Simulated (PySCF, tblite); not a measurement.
# C₂H₅O radical: changes of charge, part 3 of 4

tblite 0.8.0 and PySCF 2.14.0. Atoms count from 0.

### 19 Geometry optimisation with GFN2-xTB

This step treats C2H5O+ (triplet).

Job settings and geometry (Å):

```
{"job": {"kind": "relax", "xc": "GFN2-xTB", "basis": "xTB"}, "charge": 1, "multiplicity": 3}
C      0.800600     0.098100     0.041400
C     -0.727800    -0.095300    -0.068500
O     -1.386800     0.807000    -0.756200
H      1.257500    -0.673400     0.624500
H      1.232800     0.094600    -0.945300
H      0.999500     1.072300     0.505700
H     -1.183800    -0.155400     0.956500
H     -0.953100    -1.099500    -0.461500
```

Log:

```text
step      E/eV     max force
  0    -278.76862    2.995
  1    -278.87294    1.101
  2    -278.88746    0.344
  3    -278.89760    0.296
  4    -278.90510    0.252
  5    -278.90884    0.192
  6    -278.91412    0.250
  7    -278.91746    0.227
  8    -278.91909    0.132
  9    -278.91978    0.099
 10    -278.92053    0.127
 11    -278.92127    0.152
 12    -278.92182    0.106
 13    -278.92209    0.042
 14    -278.92222    0.031
 15    -278.92230    0.031
 16    -278.92236    0.026
 17    -278.92238    0.012
 18    -278.92239    0.008
```

The steps of the relaxation:

```tsv
step	energy from step 0 (eV)	largest force (eV/Å)
0	0.0000	2.9949
1	-0.1043	1.1015
2	-0.1188	0.3440
3	-0.1290	0.2965
4	-0.1365	0.2518
5	-0.1402	0.1924
6	-0.1455	0.2500
7	-0.1488	0.2266
8	-0.1505	0.1321
9	-0.1512	0.0988
10	-0.1519	0.1272
11	-0.1526	0.1520
12	-0.1532	0.1064
13	-0.1535	0.0422
14	-0.1536	0.0306
15	-0.1537	0.0314
16	-0.1537	0.0262
17	-0.1538	0.0117
18	-0.1538	0.0078
```

Distances of close pairs at the start and the end, largest changes first:

```tsv
bond	before (Å)	after (Å)	change (Å)
C1–O2	1.312	1.248	-0.064
C1–H7	1.102	1.143	+0.041
C0–C1	1.545	1.564	+0.019
C1–H6	1.123	1.143	+0.019
C0–H4	1.077	1.096	+0.019
C0–H3	1.070	1.087	+0.017
C0–H5	1.097	1.096	-0.002
```

The end geometry stands in the next job.

### 20 Vibrational analysis with GFN2-xTB

Job settings and geometry (Å):

```
{"job": {"kind": "ir", "xc": "GFN2-xTB", "basis": "xTB"}, "charge": 1, "multiplicity": 3}
C      0.789689     0.094063     0.050431
C     -0.760831    -0.049450    -0.094787
O     -1.424941     0.779402    -0.750008
H      1.204526    -0.711602     0.650091
H      1.224648     0.094810    -0.955390
H      0.998017     1.067535     0.508539
H     -1.111876    -0.116170     0.990547
H     -0.880276    -1.110213    -0.502833
```

Log:

```text
mode    cm-1     km/mol
  1     178.8     23.13
  2     346.6     32.95
  3     702.1     24.16
  4     811.0      5.72
  5     931.1     16.94
  6     939.4      2.16
  7     967.5      4.82
  8    1056.4    123.50
  9    1152.9     77.72
 10    1269.1     71.77
 11    1325.6     35.45
 12    1332.0     21.64
 13    1465.2     31.49
 14    2350.2    102.80
 15    2413.7     85.45
 16    2943.9     57.79
 17    2949.0    134.04
 18    3062.2     15.95
ZPE 156.692  H(298)-E 170.208  G(298)-E 87.683 kJ/mol  S 276.79 J/(mol K)
```

Which atoms move in the most intense modes:

```tsv
cm⁻¹	km/mol	atoms
1056	123.5	H7 42 %, H6 42 %, C1 10 %
1153	77.7	H7 45 %, H6 45 %
1269	71.8	H4 39 %, H5 39 %
1326	35.5	H5 31 %, H4 30 %, H3 28 %, C0 10 %
2350	102.8	H7 47 %, H6 45 %
2414	85.5	H6 49 %, H7 47 %
2944	57.8	H5 48 %, H4 43 %
2949	134.0	H4 50 %, H5 45 %
```

### 21 Geometry optimisation at PBE0-D3(BJ)/def2-SVP

This step treats C2H5O+ (triplet).

Settings changed since step 20:

```diff
@@ -1,2 +1,2 @@
-{"job": {"kind": "ir", "xc": "GFN2-xTB", "basis": "xTB"}, "charge": 1, "multiplicity": 3}
+{"job": {"xc": "PBE0", "basis": "def2-SVP", "d3": "d3bj", "grid": 1, "kind": "geom"}, "charge": 1, "multiplicity": 3}
 C      0.789689     0.094063     0.050431
```

Log:

```text
step   0  E = -153.70712971  max force = 0.027366
step   1  E = -153.71157120  max force = 0.004570
step   2  E = -153.71168158  max force = 0.000438
step   3  E = -153.71168573  max force = 0.000279
optimisation converged
```

Wall time 14 s (1 thread of Intel Xeon Platinum 8175M at 2.50GHz, shared host).

Along the way:

```tsv
step	energy from step 0 (eV)	largest force component (eV/Å)
0	0.0000	1.4072
1	-0.1209	0.2350
2	-0.1239	0.0225
3	-0.1240	0.0143
```

Distances of close pairs at the start and the end, largest changes first:

```tsv
bond	before (Å)	after (Å)	change (Å)
C1–O2	1.248	1.280	+0.032
C0–C1	1.564	1.589	+0.025
C0–H3	1.087	1.099	+0.012
C1–H7	1.143	1.138	-0.005
C1–H6	1.143	1.138	-0.005
C0–H5	1.096	1.098	+0.003
C0–H4	1.096	1.098	+0.003
```

The next job starts from the end point, and lists it.

```tsv
at the end point	value
point group (found at 0.08 Å tolerance)	Cs
rotational constants (GHz, main isotopes)	39.125, 9.781, 8.725
⟨S²⟩	2.012
```

### 22 Harmonic vibrations (C2H5O+ (triplet)): PBE0-D3(BJ)/def2-SVP

Job settings and geometry (Å):

```
{"job": {"xc": "PBE0", "basis": "def2-SVP", "d3": "d3bj", "grid": 2, "kind": "hessian"}, "charge": 1, "multiplicity": 3}
C      0.827602     0.155513     0.023720
C     -0.733802    -0.128518    -0.045500
O     -1.394666     0.724987    -0.733131
H      1.228527    -0.661412     0.640128
H      1.228840     0.129988    -0.998477
H      0.979606     1.135386     0.496321
H     -1.172279    -0.151226     1.004271
H     -0.922937    -1.159920    -0.486936
```

Log:

```text
coarse grid: 6360 points
cycle   1  E = -153.6108584573  dE =  5.127e-01  |g| = 3.308e-01  |ddm| = 1.864e+00
cycle   2  E = -153.5090136913  dE =  1.018e-01  |g| = 6.396e-01  |ddm| = 6.850e-01
cycle   3  E = -153.6808432358  dE = -1.718e-01  |g| = 6.644e-02  |ddm| = 4.261e-01
cycle   4  E = -153.6818466011  dE = -1.003e-03  |g| = 6.485e-02  |ddm| = 9.160e-02
cycle   5  E = -153.6837299390  dE = -1.883e-03  |g| = 1.283e-02  |ddm| = 5.148e-02
cycle   6  E = -153.6838137979  dE = -8.386e-05  |g| = 4.080e-03  |ddm| = 1.526e-02
cycle   7  E = -153.6838227930  dE = -8.995e-06  |g| = 1.335e-03  |ddm| = 4.283e-03
final grid: 60488 points
cycle   8  E = -153.7116803624  dE = -4.253e-06  |g| = 5.548e-03  |ddm| = 1.004e-02
cycle   9  E = -153.7116340434  dE =  4.632e-05  |g| = 1.179e-02  |ddm| = 1.131e-02
cycle  10  E = -153.7116947114  dE = -6.067e-05  |g| = 4.226e-04  |ddm| = 7.622e-03
cycle  11  E = -153.7116947976  dE = -8.617e-08  |g| = 2.333e-04  |ddm| = 4.825e-04
cycle  12  E = -153.7116948227  dE = -2.513e-08  |g| = 8.288e-05  |ddm| = 2.314e-04
cycle  13  E = -153.7116948262  dE = -3.523e-09  |g| = 1.986e-05  |ddm| = 8.964e-05
cycle  14  E = -153.7116948264  dE = -1.973e-10  |g| = 5.820e-06  |ddm| = 1.936e-05
cycle  15  E = -153.7116948265  dE = -3.115e-11  |g| = 1.256e-06  |ddm| = 8.929e-06
converged SCF energy = -153.7116948265

mode    cm-1
  1     190.0
  2     350.8
  3     665.3
  4     703.6
  5     933.4
  6     935.0
  7     969.8
  8    1038.5
  9    1163.5
 10    1263.8
 11    1381.2
 12    1391.6
 13    1429.6
 14    2703.5
 15    2725.3
 16    3072.2
 17    3213.4
 18    3221.7
ZPE 163.602  H(298)-E 177.189  G(298)-E 94.545 kJ/mol  S 277.19 J/(mol K)
```

Run time: 97 s. Hardware: 1 thread of Intel Xeon Platinum 8175M at 2.50GHz, shared host; peak memory 1.1 GiB.

Zero-point energy 163.60 kJ/mol (xTB gave 156.69).

### 23 Single point (C2H5O radical): PBE0-D3(BJ)/ma-def2-TZVP

Geometry: PBE0-D3(BJ)/def2-SVP, that of another charge or spin state.

Settings changed since step 22:

```diff
@@ -1,2 +1,2 @@
-{"job": {"xc": "PBE0", "basis": "def2-SVP", "d3": "d3bj", "grid": 2, "kind": "hessian"}, "charge": 1, "multiplicity": 3}
+{"job": {"kind": "sp", "xc": "PBE0", "basis": "ma-def2-TZVP", "d3": "d3bj", "grid": 2}, "charge": 0, "multiplicity": 2}
 C      0.827602     0.155513     0.023720
```

Log:

```text
coarse grid: 6360 points
cycle   1  E = -154.1322175718  dE =  2.133e-01  |g| = 4.807e-01  |ddm| = 1.275e+00
cycle   2  E = -153.9217974007  dE =  2.104e-01  |g| = 8.962e-01  |ddm| = 1.242e+00
cycle   3  E = -154.2475029114  dE = -3.257e-01  |g| = 7.257e-02  |ddm| = 9.592e-01
cycle   4  E = -154.2497863445  dE = -2.283e-03  |g| = 5.739e-02  |ddm| = 8.464e-02
cycle   5  E = -154.2514203988  dE = -1.634e-03  |g| = 1.169e-02  |ddm| = 4.303e-02
cycle   6  E = -154.2515479562  dE = -1.276e-04  |g| = 2.483e-03  |ddm| = 1.761e-02
cycle   7  E = -154.2515524840  dE = -4.528e-06  |g| = 8.625e-04  |ddm| = 3.463e-03
final grid: 60488 points
cycle   8  E = -154.2470857706  dE = -2.420e-05  |g| = 5.273e-03  |ddm| = 1.978e-02
cycle   9  E = -154.2470758429  dE =  9.928e-06  |g| = 7.285e-03  |ddm| = 6.230e-03
cycle  10  E = -154.2470969446  dE = -2.110e-05  |g| = 6.247e-04  |ddm| = 3.995e-03
cycle  11  E = -154.2470971042  dE = -1.595e-07  |g| = 1.358e-04  |ddm| = 4.838e-04
cycle  12  E = -154.2470971153  dE = -1.113e-08  |g| = 3.403e-05  |ddm| = 1.510e-04
cycle  13  E = -154.2470971166  dE = -1.322e-09  |g| = 1.523e-05  |ddm| = 5.902e-05
converged SCF energy = -154.2470971166
```

Wall time 7.6 s (1 thread of Intel Xeon Platinum 8175M at 2.50GHz, shared host).

### 24 Single point (C2H5O+ (triplet)): PBE0-D3(BJ)/ma-def2-TZVP

Geometry: PBE0-D3(BJ)/def2-SVP.

Settings changed since step 23:

```diff
@@ -1,2 +1,2 @@
-{"job": {"kind": "sp", "xc": "PBE0", "basis": "ma-def2-TZVP", "d3": "d3bj", "grid": 2}, "charge": 0, "multiplicity": 2}
+{"job": {"kind": "sp", "xc": "PBE0", "basis": "ma-def2-TZVP", "d3": "d3bj", "grid": 2}, "charge": 1, "multiplicity": 3}
 C      0.827602     0.155513     0.023720
```

Log:

```text
coarse grid: 6360 points
cycle   1  E = -153.8212674049  dE =  5.242e-01  |g| = 3.237e-01  |ddm| = 1.275e+00
cycle   2  E = -153.7252815170  dE =  9.599e-02  |g| = 6.392e-01  |ddm| = 5.155e-01
cycle   3  E = -153.8879304976  dE = -1.626e-01  |g| = 7.132e-02  |ddm| = 2.969e-01
cycle   4  E = -153.8891344971  dE = -1.204e-03  |g| = 6.918e-02  |ddm| = 6.992e-02
cycle   5  E = -153.8912194331  dE = -2.085e-03  |g| = 1.239e-02  |ddm| = 4.119e-02
cycle   6  E = -153.8913043888  dE = -8.496e-05  |g| = 5.435e-03  |ddm| = 1.178e-02
cycle   7  E = -153.8913185607  dE = -1.417e-05  |g| = 1.896e-03  |ddm| = 3.812e-03
cycle   8  E = -153.8913204900  dE = -1.929e-06  |g| = 3.021e-04  |ddm| = 1.577e-03
final grid: 60488 points
cycle   9  E = -153.8866162583  dE = -2.353e-05  |g| = 4.810e-03  |ddm| = 1.828e-02
cycle  10  E = -153.8865901488  dE =  2.611e-05  |g| = 9.305e-03  |ddm| = 6.311e-03
cycle  11  E = -153.8866259253  dE = -3.578e-05  |g| = 1.006e-03  |ddm| = 4.501e-03
cycle  12  E = -153.8866263719  dE = -4.466e-07  |g| = 1.851e-04  |ddm| = 6.184e-04
cycle  13  E = -153.8866263884  dE = -1.644e-08  |g| = 9.190e-05  |ddm| = 1.495e-04
cycle  14  E = -153.8866263925  dE = -4.085e-09  |g| = 3.777e-05  |ddm| = 6.959e-05
converged SCF energy = -153.8866263925
```

Run time: 8.7 s. Hardware: 1 thread of Intel Xeon Platinum 8175M at 2.50GHz, shared host.

### 25 Single point (C2H5O+ (triplet)): PBE0-D3(BJ)/ma-def2-TZVP in dichloromethane

Geometry: PBE0-D3(BJ)/def2-SVP.

Settings changed since step 24:

```diff
@@ -1,2 +1,2 @@
-{"job": {"kind": "sp", "xc": "PBE0", "basis": "ma-def2-TZVP", "d3": "d3bj", "grid": 2}, "charge": 1, "multiplicity": 3}
+{"job": {"kind": "sp", "xc": "PBE0", "basis": "ma-def2-TZVP", "d3": "d3bj", "grid": 2, "solvent": "dichloromethane"}, "charge": 1, "multiplicity": 3}
 C      0.827602     0.155513     0.023720
```

Log:

```text
final grid: 60488 points
cycle   1  E = -153.9834599185  dE = -4.333e-04  |g| = 2.736e-02  |ddm| = 8.970e-02
cycle   2  E = -153.9826631175  dE =  7.968e-04  |g| = 5.289e-02  |ddm| = 3.720e-02
cycle   3  E = -153.9837761914  dE = -1.113e-03  |g| = 2.772e-03  |ddm| = 2.374e-02
cycle   4  E = -153.9837801810  dE = -3.990e-06  |g| = 1.201e-03  |ddm| = 2.229e-03
cycle   5  E = -153.9837813076  dE = -1.127e-06  |g| = 5.209e-04  |ddm| = 1.021e-03
cycle   6  E = -153.9837817078  dE = -4.002e-07  |g| = 1.836e-04  |ddm| = 8.226e-04
cycle   7  E = -153.9837817630  dE = -5.521e-08  |g| = 8.644e-05  |ddm| = 3.339e-04
cycle   8  E = -153.9837817729  dE = -9.881e-09  |g| = 3.791e-05  |ddm| = 1.421e-04
converged SCF energy = -153.9837817729
```

Wall time 7.2 s (1 thread of Intel Xeon Platinum 8175M at 2.50GHz, shared host).

### 26 Single point (C₂H₅O+ (triplet)): PBE0-D3(BJ)/ma-def2-TZVP in tetrahydrofuran

Geometry: PBE0-D3(BJ)/def2-SVP.

Settings changed since step 25:

```diff
@@ -1,2 +1,2 @@
-{"job": {"kind": "sp", "xc": "PBE0", "basis": "ma-def2-TZVP", "d3": "d3bj", "grid": 2, "solvent": "dichloromethane"}, "charge": 1, "multiplicity": 3}
+{"job": {"kind": "sp", "xc": "PBE0", "basis": "ma-def2-TZVP", "d3": "d3bj", "grid": 2, "solvent": "tetrahydrofuran"}, "charge": 1, "multiplicity": 3}
 C      0.827602     0.155513     0.023720
```

Log:

```text
final grid: 60488 points
cycle   1  E = -153.9809471138  dE = -3.990e-04  |g| = 2.654e-02  |ddm| = 8.665e-02
cycle   2  E = -153.9801899094  dE =  7.572e-04  |g| = 5.147e-02  |ddm| = 3.614e-02
cycle   3  E = -153.9812450788  dE = -1.055e-03  |g| = 2.684e-03  |ddm| = 2.311e-02
cycle   4  E = -153.9812488164  dE = -3.738e-06  |g| = 1.154e-03  |ddm| = 2.158e-03
cycle   5  E = -153.9812498491  dE = -1.033e-06  |g| = 5.004e-04  |ddm| = 9.744e-04
cycle   6  E = -153.9812502188  dE = -3.697e-07  |g| = 1.763e-04  |ddm| = 7.909e-04
cycle   7  E = -153.9812502696  dE = -5.083e-08  |g| = 8.277e-05  |ddm| = 3.208e-04
cycle   8  E = -153.9812502787  dE = -9.035e-09  |g| = 3.664e-05  |ddm| = 1.355e-04
converged SCF energy = -153.9812502787
```

Run time: 6.3 s. Hardware: 1 thread of Intel Xeon Platinum 8175M at 2.50GHz, shared host.

### 27 Single point (C2H5O−): PBE0-D3(BJ)/ma-def2-TZVP

Geometry: PBE0-D3(BJ)/def2-SVP, that of another charge or spin state.

Job settings and geometry (Å):

```
{"job": {"kind": "sp", "xc": "PBE0", "basis": "ma-def2-TZVP", "d3": "d3bj", "grid": 2}, "charge": -1, "multiplicity": 1}
C      0.784336     0.104205     0.046690
C     -0.717105    -0.103937    -0.045507
O     -1.404238     0.814580    -0.759394
H      1.260039    -0.688038     0.645059
H      1.235988     0.098464    -0.956597
H      1.010527     1.074048     0.514481
H     -1.184201    -0.161209     0.967482
H     -0.964503    -1.108563    -0.466493
```

Log:

```text
coarse grid: 6360 points
cycle   1  E = -154.0780452388  dE =  2.367e-01  |g| = 9.991e-01  |ddm| = 1.792e+00
cycle   2  E = -148.5498173992  dE =  5.528e+00  |g| = 3.388e+00  |ddm| = 1.519e+02
cycle   3  E = -154.2684495766  dE = -5.719e+00  |g| = 3.525e-01  |ddm| = 1.519e+02
cycle   4  E = -154.2966408870  dE = -2.819e-02  |g| = 2.240e-01  |ddm| = 7.771e-01
cycle   5  E = -154.3081952745  dE = -1.155e-02  |g| = 4.210e-02  |ddm| = 3.051e-01
cycle   6  E = -154.3085713611  dE = -3.761e-04  |g| = 1.754e-02  |ddm| = 4.798e-02
cycle   7  E = -154.3086255251  dE = -5.416e-05  |g| = 5.037e-03  |ddm| = 1.623e-02
cycle   8  E = -154.3086319096  dE = -6.385e-06  |g| = 1.296e-03  |ddm| = 5.647e-03
final grid: 60488 points
cycle   9  E = -154.3038076322  dE = -1.656e-05  |g| = 1.144e-02  |ddm| = 5.443e-02
cycle  10  E = -154.3037398772  dE =  6.776e-05  |g| = 2.217e-02  |ddm| = 3.261e-02
cycle  11  E = -154.3038302269  dE = -9.035e-05  |g| = 2.383e-03  |ddm| = 2.854e-02
cycle  12  E = -154.3038315776  dE = -1.351e-06  |g| = 2.228e-04  |ddm| = 4.470e-03
cycle  13  E = -154.3038315888  dE = -1.113e-08  |g| = 3.294e-05  |ddm| = 3.344e-04
cycle  14  E = -154.3038315890  dE = -2.358e-10  |g| = 1.424e-05  |ddm| = 1.881e-04
converged SCF energy = -154.3038315890
```

It took 5 s on 1 thread of Intel Xeon Platinum 8175M at 2.50GHz, shared host.

### 28 Geometry optimisation with GFN2-xTB

This step treats C2H5O−, `CC[O-]`.

Job settings and geometry (Å):

```
{"job": {"kind": "relax", "xc": "GFN2-xTB", "basis": "xTB"}, "charge": -1, "multiplicity": 1}
C      0.800600     0.098100     0.041400
C     -0.727800    -0.095300    -0.068500
O     -1.386800     0.807000    -0.756200
H      1.257500    -0.673400     0.624500
H      1.232800     0.094600    -0.945300
H      0.999500     1.072300     0.505700
H     -1.183800    -0.155400     0.956500
H     -0.953100    -1.099500    -0.461500
```

Log:

```text
step      E/eV     max force
  0    -300.23040    1.560
  1    -300.32218    0.964
  2    -300.38598    0.235
  3    -300.38911    0.163
  4    -300.39142    0.133
  5    -300.39281    0.114
  6    -300.39372    0.106
  7    -300.39449    0.089
  8    -300.39511    0.066
  9    -300.39547    0.048
 10    -300.39564    0.033
 11    -300.39573    0.034
 12    -300.39582    0.029
 13    -300.39593    0.041
 14    -300.39601    0.034
 15    -300.39604    0.014
 16    -300.39605    0.007
```

The steps of the relaxation:

```tsv
step	energy from step 0 (eV)	largest force (eV/Å)
0	0.0000	1.5596
1	-0.0918	0.9637
2	-0.1556	0.2346
3	-0.1587	0.1634
4	-0.1610	0.1327
5	-0.1624	0.1136
6	-0.1633	0.1058
7	-0.1641	0.0889
8	-0.1647	0.0658
9	-0.1651	0.0485
10	-0.1652	0.0327
11	-0.1653	0.0345
12	-0.1654	0.0294
13	-0.1655	0.0405
14	-0.1656	0.0341
15	-0.1656	0.0139
16	-0.1657	0.0073
```

Close pairs (by a distance rule), those that changed most:

```tsv
bond	before (Å)	after (Å)	change (Å)
C1–H7	1.102	1.162	+0.060
C1–H6	1.123	1.161	+0.038
C0–C1	1.545	1.578	+0.033
C0–H3	1.070	1.094	+0.024
C1–O2	1.312	1.295	-0.017
C0–H4	1.077	1.090	+0.013
C0–H5	1.097	1.090	-0.008
```

The end geometry stands in the next job.

### 29 Infrared spectrum with GFN2-xTB

Job settings and geometry (Å):

```
{"job": {"kind": "ir", "xc": "GFN2-xTB", "basis": "xTB"}, "charge": -1, "multiplicity": 1}
C      0.784873     0.108531     0.040026
C     -0.778241    -0.063947    -0.087726
O     -1.396441     0.836983    -0.783254
H      1.224279    -0.693460     0.640460
H      1.235322     0.097266    -0.952283
H      1.008593     1.067490     0.506919
H     -1.136002    -0.154787     1.013392
H     -0.903426    -1.149700    -0.480944
```

Log:

```text
mode    cm-1     km/mol
  1     219.2      1.21
  2     426.4      5.13
  3     779.1      2.46
  4     818.3     53.22
  5     997.2     47.46
  6    1136.9     80.93
  7    1236.0    467.66
  8    1293.7      1.54
  9    1341.4     18.66
 10    1388.5    188.26
 11    1504.1      5.27
 12    1509.7    140.15
 13    1521.6     16.48
 14    1980.5    737.75
 15    2238.2    524.15
 16    2921.7    177.94
 17    2984.9    128.56
 18    2994.6     72.72
ZPE 163.242  H(298)-E 176.021  G(298)-E 97.382 kJ/mol  S 263.76 J/(mol K)
```

The strongest bands and the atoms that carry them (share of the mass-weighted mode):

```tsv
cm⁻¹	km/mol	atoms
1137	80.9	C1 33 %, H6 14 %, H7 14 %, C0 12 %
1236	467.7	C1 52 %, O2 39 %
1388	188.3	H7 39 %, H6 39 %, C1 14 %
1510	140.2	H6 45 %, H7 45 %
1980	737.8	H7 47 %, H6 47 %
2238	524.1	H6 49 %, H7 48 %
2922	177.9	H3 93 %
2985	128.6	H4 46 %, H5 45 %
```

(Part 3 of 4 ends here.)
